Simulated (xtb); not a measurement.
xtb input (GFN-FF):

```bash
xtb mol.xyz --gfnff --opt tight --chrg 0 --uhf 0
```
mol.xyz:
```
5

C      0.00000000     0.00000000     0.00000000
F      0.76292155     0.76566412     0.76815773
F     -0.78426309    -0.74930884     0.76277441
F     -0.74667016     0.76533291    -0.78428715
F      0.76801170    -0.78168819    -0.74664498
```

Output:

```
           -------------------------------------------------
          |                Calculation Setup                |
           -------------------------------------------------

          ==================== Thresholds ====================
          CN  :   150.00000
          rep :   500.00000
          disp:  2500.00000
          HB1 :   250.00000
          HB2 :   450.00000

          Pauling EN used:
          Z : 6  EN :  2.55
          Z : 9  EN :  3.98
          electric field strengths (au): 0.000

           -------------------------------------------------
          |           Force Field Initialization            |
           -------------------------------------------------

          distances ...
          ----------------------------------------
          generating topology and atomic info file ...
          pair mat ...
          computing topology distances matrix with Floyd-Warshall algo ...
          making topology EEQ charges ...
          #fragments for EEQ constrain: 1
          ----------------------------------------
          generating topology and atomic info file ...
          pair mat ...
          computing topology distances matrix with Floyd-Warshall algo ...
          making topology EEQ charges ...
          #fragments for EEQ constrain: 1
          rings ...
          # BATM   0
          # H in HB   0

  atom   neighbors  erfCN metchar sp-hybrid imet pi  qest     coordinates
    1  C       4    3.50   0.00         3    0    0   0.312    0.000000    0.000000    0.000000
    2  F       1    0.98   0.00         0    0    0  -0.078    1.441713    1.446895    1.451608
    3  F       1    0.98   0.00         0    0    0  -0.078   -1.482042   -1.415988    1.441435
    4  F       1    0.98   0.00         0    0    0  -0.078   -1.411002    1.446270   -1.482088
    5  F       1    0.98   0.00         0    0    0  -0.078    1.451332   -1.477177   -1.410955

          #atoms :   5
          #bonds :   4
          #angl  :   6
          #tors  :   0
          #nmol  :   1
          #optfrag :   1
           -------------------------------------------------
          |                   G F N - F F                   |
          |          A general generic force-field          |
          |                  Version 1.0.3                  |
           -------------------------------------------------
          Number of HB bonds (bound hydrogen)     0
          Number of HB bonds (unbound hydrogen)   0
          Number of XB bonds                      0

 E+G (total)                   0 d,  0 h,  0 min,  0.000 sec
[...]
   *** GEOMETRY OPTIMIZATION CONVERGED AFTER 4 ITERATIONS ***

------------------------------------------------------------------------
 total energy gain   :        -0.0005089 Eh       -0.3194 kcal/mol
 total RMSD          :         0.0232801 a0        0.0123 Å
 total power (kW/mol):        -0.3340513 (step)-1677.1497 (real)
------------------------------------------------------------------------

 ANCopt (total)                0 d,  0 h,  0 min,  0.001 sec
 optimizer setup                ...        0 min,  0.000 sec (  9.963%)
 model hessian                  ...        0 min,  0.000 sec ( 12.738%)
 ANC generation                 ...        0 min,  0.000 sec ( 11.614%)
 coordinate transformation      ...        0 min,  0.000 sec (  2.227%)
 single point calculation       ...        0 min,  0.000 sec ( 13.390%)
 optimization log               ...        0 min,  0.000 sec ( 10.962%)
 hessian update                 ...        0 min,  0.000 sec (  0.984%)
 rational function              ...        0 min,  0.000 sec ( 22.026%)

================
 final structure:
================
5
 xtb: 6.7.1
C            0.00000000003997       -0.00000000002799        0.00000000162857
F            0.77084595571363        0.77361701453099        0.77613652689278
F           -0.79240916914577       -0.75709185354364        0.77069729133625
F           -0.75442576452603        0.77328236506551       -0.79243348294354
F            0.77598897791820       -0.78980752602487       -0.75440032691406

 Bond Distances (Angstroems)
 ---------------------------
C1-F2=1.3398         C1-F3=1.3398         C1-F4=1.3398         C1-F5=1.3398         F2-C1=1.3398         F3-C1=1.3398
F4-C1=1.3398         F5-C1=1.3398
 F  C  Rav=1.3398 sigma=0.0000  Rmin=1.3398  Rmax=1.3398     4

 selected bond angles (degree)
 --------------------
F3-C1-F2=109.47                F4-C1-F2=109.47                F4-C1-F3=109.47                F5-C1-F2=109.47
F5-C1-F3=109.47                F5-C1-F4=109.47

 selected dihedral angles (degree)
 ---------------------------------

           -------------------------------------------------
          |                Final Singlepoint                |
           -------------------------------------------------
         :::::::::::::::::::::::::::::::::::::::::::::::::::::
         ::                     SUMMARY                     ::
         :::::::::::::::::::::::::::::::::::::::::::::::::::::
         :: total energy              -0.524851361728 Eh    ::
         :: gradient norm              0.000184212101 Eh/a0 ::
         ::.................................................::
         :: bond energy               -0.521265741502 Eh    ::
         :: angle energy               0.000000139210 Eh    ::
         :: torsion energy             0.000000000000 Eh    ::
         :: repulsion energy           0.030828904615 Eh    ::
         :: electrostat energy        -0.033432186943 Eh    ::
         :: dispersion energy         -0.000982477109 Eh    ::
         :: HB energy                  0.000000000000 Eh    ::
         :: XB energy                  0.000000000000 Eh    ::
         :: bonded atm energy          0.000000000000 Eh    ::
         :: external energy            0.000000000000 Eh    ::
         :: add. restraining           0.000000000000 Eh    ::
         :: total charge               0.000000000000 e     ::
         :::::::::::::::::::::::::::::::::::::::::::::::::::::

           -------------------------------------------------
          |                Property Printout                |
           -------------------------------------------------

molecular dipole:
                 x           y           z       tot (Debye)
 q only:       -0.000       0.000      -0.000       0.000
           -------------------------------------------------
          |                Geometry Summary                 |
           -------------------------------------------------

      molecular mass/u    :       88.0043485
   center of mass at/Å    :       -0.0000000       0.0000000       0.0000000
  moments of inertia/u·Å² :        0.9094282E+02   0.9094282E+02   0.9094282E+02
rotational constants/cm⁻¹ :        0.1853652E+00   0.1853652E+00   0.1853652E+00

 * 4 selected distances

     #   Z          #   Z                                           value/Å
     1   6 C        2   9 F                                       1.3398041 (max)
     1   6 C        3   9 F                                       1.3398041
     1   6 C        4   9 F                                       1.3398041
     1   6 C        5   9 F                                       1.3398041 (min)

 * 1 distinct bonds (by element types)

   Z      Z             #   av. dist./Å        max./Å        min./Å
   6 C    9 F           4     1.3398041     1.3398041     1.3398041

optimized geometry written to: xtbopt.xyz

           -------------------------------------------------
          | TOTAL ENERGY               -0.524851361728 Eh   |
          | GRADIENT NORM               0.000184212101 Eh/α |
           -------------------------------------------------
########################################################################
[WARNING] Runtime exception occurred
-1- gfnff_setup: Could not read topology file.
########################################################################

------------------------------------------------------------------------
------------------------------------------------------------------------
Note: The following floating-point exceptions are signalling: IEEE_UNDERFLOW_FLAG IEEE_DENORMAL
normal termination of xtb
 total:
 SCF:
 ANC optimizer:
```
